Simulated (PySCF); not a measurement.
# C6H8 (3-methylenecyclopentene): levels of theory compared

Aim: a comparison of 5 runs (HF/STO-3G, HF/3-21G, B2PLYP/6-31G*, B3LYP/6-31G*, SCS-MP2/6-31G*) of C6H8 (3-methylenecyclopentene). 

The calculation is run with PySCF 2.14.0.

1 further run of the same task is left out (set aside as unsound or not needed).

## Step 1: The molecule

C6H8: 14 atoms, total charge 0, spin state singlet. SMILES: `C=C1C=CCC1`. The C1–H7 distance was set to 1.938 Å, away from the relaxed value. At this shape a bond of the SMILES string is far longer than usual.

Bond lengths: C1–C2 1.329 Å, C2–C3 1.452 Å, C3–C4 1.331 Å, C4–C5 1.497 Å, C2–C6 1.511 Å, C5–C6 1.539 Å, C1–H8 1.076 Å, C3–H9 1.076 Å, C4–H10 1.077 Å, C5–H11 1.093 Å, C5–H12 1.093 Å, C6–H13 1.091 Å, C6–H14 1.091 Å. Some angles: C1–C2–C3 126.5°, C1–C2–C6 126.2°, C3–C2–C6 107.3°, C2–C3–C4 111.2°, C3–C4–C5 112.2°, C4–C5–C6 104.0°, C2–C6–C5 105.2°, C2–C1–H8 121.5°, C2–C3–H9 122.4°, C4–C3–H9 126.4°.

## Step 2: The energy at HF/STO-3G (run 1)

The input, input.xyz:

```xyz
14

C     -0.120945    -1.896110     0.279905
C      0.484695    -0.718320     0.385645
C      1.765875    -0.460290     1.017595
C      2.083795     0.830520     0.952455
C      1.036365     1.636830     0.250585
C     -0.037055     0.602670    -0.130595
H     -1.840340    -2.088060    -0.593410
H      0.321065    -2.793470     0.677365
H      2.353855    -1.240120     1.469115
H      2.977385     1.287890     1.342285
H      0.641555     2.415970     0.907115
H      1.454345     2.136110    -0.627085
H     -0.186475     0.558260    -1.210035
H     -0.999965     0.837160     0.324805
```

The input, job.py:

```python
from pyscf import gto

mol = gto.M(
    atom='input.xyz',
    max_memory=1860,
    basis='sto-3g',
    verbose=3,
)

hf = mol.RHF()
hf.conv_tol = 1e-10
hf.kernel()
if not hf.converged:
    hf = hf.newton().run(hf.mo_coeff, hf.mo_occ)

etot = hf.e_tot
print('E(%s) = %.9f' % ('HF', etot))
```

On the command line:

```sh
$ OMP_NUM_THREADS=1 python job.py
```

What it wrote:

```text
converged SCF energy = -228.818979254279
E(HF) = -228.818979254
```

It took 0.99 s on 1 thread of Intel Xeon at 2.70GHz, shared host; peak memory 0.12 GiB.

## Step 3: The energy at HF/3-21G (run 2)

The input, run.py:

```python
from pyscf import gto, scf

mol = gto.Mole()
mol.atom = '''
C     -0.120945    -1.896110     0.279905
C      0.484695    -0.718320     0.385645
C      1.765875    -0.460290     1.017595
C      2.083795     0.830520     0.952455
C      1.036365     1.636830     0.250585
C     -0.037055     0.602670    -0.130595
H     -1.840340    -2.088060    -0.593410
H      0.321065    -2.793470     0.677365
H      2.353855    -1.240120     1.469115
H      2.977385     1.287890     1.342285
H      0.641555     2.415970     0.907115
H      1.454345     2.136110    -0.627085
H     -0.186475     0.558260    -1.210035
H     -0.999965     0.837160     0.324805
'''
mol.basis = '3-21g'
mol.max_memory = 1860
mol.spin = 0
mol.verbose = 3
mol.build()

mf = scf.RHF(mol)
mf.conv_tol = 1e-10
mf.kernel()
if not mf.converged:
    mf = mf.newton().run(mf.mo_coeff, mf.mo_occ)

e_tot = mf.e_tot
print(f'total energy: {e_tot:.8f} hartree')
```

On the command line:

```sh
$ OMP_NUM_THREADS=1 python run.py
```

What it wrote:

```text
converged SCF energy = -230.389131092549
total energy: -230.38913109 hartree
```

Wall time 1.1 s (1 thread of Intel Xeon at 2.70GHz, shared host); peak memory 0.12 GiB.

Run 3 isn't shown in full; the table further down has it.

## Step 4: A single-point energy at B3LYP/6-31G(d) (spherical functions) (run 4)

The input, calc.py:

```python
from pyscf import gto, dft

mol = gto.M(
    atom='''
C     -0.228553    -3.583129     0.528944
C      0.915941    -1.357428     0.728763
C      3.337020    -0.869822     1.922976
C      3.937802     1.569455     1.799879
C      1.958446     3.093160     0.473537
C     -0.070024     1.138881    -0.246789
H     -3.477739    -3.945862    -1.121382
H      0.606725    -5.278893     1.280034
H      4.448141    -2.343487     2.776225
H      5.626442     2.433759     2.536551
H      1.212363     4.565522     1.714199
H      2.748314     4.036663    -1.185019
H     -0.352387     1.054959    -2.286635
H     -1.889660     1.582003     0.613792
''',
    unit='bohr',
    basis='6-31g*',
    verbose=3,
    charge=0,
    max_memory=1860,
)

mf = dft.RKS(mol, xc='b3lyp')
mf.grids.level = 5
mf.conv_tol = 1e-10
mf.kernel()
if not mf.converged:
    mf = mf.newton().run(mf.mo_coeff, mf.mo_occ)

energy = mf.e_tot
print(f'total energy: {energy:.8f} hartree')
```

On the command line:

```sh
$ OMP_NUM_THREADS=1 python calc.py
```

What it wrote:

```text
converged SCF energy = -233.284279206083
total energy: -233.28427921 hartree
```

Run time: 29 s. Hardware: 1 thread of Intel Xeon at 2.70GHz, shared host; peak memory 0.53 GiB.

## Step 5: The energy at SCS-MP2/6-31G(d) (spherical functions) (run 5)

input.xyz is that of step 2.

The input, calc.py:

```python
from pyscf import gto, mp

mol = gto.M(
    atom='input.xyz',
    max_memory=1860,
    basis='6-31g*',
    verbose=4,
)

calc0 = mol.RHF()
calc0.conv_tol = 1e-10
calc0.kernel()
if not calc0.converged:
    calc0 = calc0.newton().run(calc0.mo_coeff, calc0.mo_occ)

pt = mp.MP2(calc0, frozen=6).run()
e_tot = calc0.e_tot + 1.2 * pt.e_corr_os + pt.e_corr_ss / 3
print('E(%s) = %.9f' % ('SCS-MP2', e_tot))
```

On the command line:

```sh
$ OMP_NUM_THREADS=1 python calc.py
```

What it wrote:

```text
PySCF version 2.14.0

[... 72 lines left out ...]
converged SCF energy = -231.678481072219
[... 1 line left out ...]
******** <class 'pyscf.mp.mp2.RMP2'> ********
nocc = 16, nmo = 94
frozen orbitals 6
E(RMP2) = -232.449119924014  E_corr = -0.770638851795116
E(SCS-RMP2) = -232.43871899938  E_corr = -0.760237927161115
E_corr(same-spin) = -0.189840801915028
E_corr(oppo-spin) = -0.580798049880088
E(SCS-MP2) = -232.438718999
```

Run time: 3.6 s. Hardware: 1 thread of Intel Xeon at 2.70GHz, shared host; peak memory 0.27 GiB.

## Step 6: Overview of the runs

| run | level | frozen core orbitals | integration grid | energy (Eh) | dipole moment (D) of the reference | HOMO energy (eV) | LUMO energy (eV) | wall time |
| --- | --- | --- | --- | --- | --- | --- | --- | --- |
| 1 | HF/STO-3G | – | – | -228.818979 | 0.85 | -6.71 | 5.89 | 0.99 s |
| 2 | HF/3-21G | – | – | -230.389131 | 1.76 | -8.49 | 2.88 | 1.1 s |
| 3 | B2PLYP/6-31G* (spherical functions) | 6 | 5 | -232.993720 | 1.84 | -7.01 | 0.23 | 33 s |
| 4 | B3LYP/6-31G* (spherical functions) | – | 5 | -233.284279 | 1.77 | -5.97 | -1.44 | 29 s |
| 5 | SCS-MP2/6-31G* (spherical functions) | 6 | – | -232.438719 | 2.06 | -8.51 | 2.71 | 3.6 s |

## Step 7: Summary of results

| quantity | value |
| --- | --- |
| run 5: total energy | -232.43872 Eh |
| run 5: dipole moment (Hartree–Fock density) | 2.06 D |
| run 5: HOMO energy (Hartree–Fock orbitals) | -8.51 eV |
| run 5: LUMO energy (Hartree–Fock orbitals) | 2.71 eV |
| run 5: HOMO–LUMO gap (Hartree–Fock orbitals) | 11.21 eV |
| run 5: correlation energy (6 core orbitals frozen) | -760.2 mEh |

What this shows: Over runs 1, 2, 3, 4 the dipole moment (its size) runs from 0.85 D (HF/STO-3G) to 1.84 D (B2PLYP/6-31G*). The two ends differ in method and basis. A double hybrid's value is that of its SCF part. Over runs 1, 2, 3, 4 the HOMO–LUMO gap runs from 4.53 eV (B3LYP/6-31G*) to 12.60 eV (HF/STO-3G). Totals of different functionals can't be ranked against each other. In run 1 the basis is minimal, so the values are rough. In runs 1, 2, 3, 4, 5 a closed-shell determinant meets a far-stretched bond, which it describes badly. All runs together took 68 s, the longest 33 s.
